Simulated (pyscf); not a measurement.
Elementary routes open to H₂C=N–CH₃ + methyl (CH₃•) in the gas phase (doublet surface):
A. H₃C–CH₂–N•–CH₃ (none broken; C–C formed)
B. H₂C=N• + ethane (H₃C–CH₃) (C–N broken; C–C formed)

Structures and frequencies: ωB97X-D3(BJ)/def2-SVP in PySCF.

**Question.** Rank the routes by free-energy barrier at 298 K, lowest first, for ωB97M-D3(BJ)/def2-TZVP energies (ideal gas, 1 atm, RRHO with modes under 100 cm⁻¹ raised to 100, one conformer, R ln 2 for chiral ones without a mode under 150 cm⁻¹).

**Answer.** A (61.8 kJ/mol), B (216.6 kJ/mol)

Route A is the fastest of these, ahead of the next by 154.7 kJ/mol. The most stable products are those of B (ΔG = -74.9 kJ/mol), whose barrier is 154.7 kJ/mol higher: the kinetic and the thermodynamic product differ. At 1200 K A is still the fastest. Only these routes are compared; each barrier is that of the saddle found, and lower ones may exist.
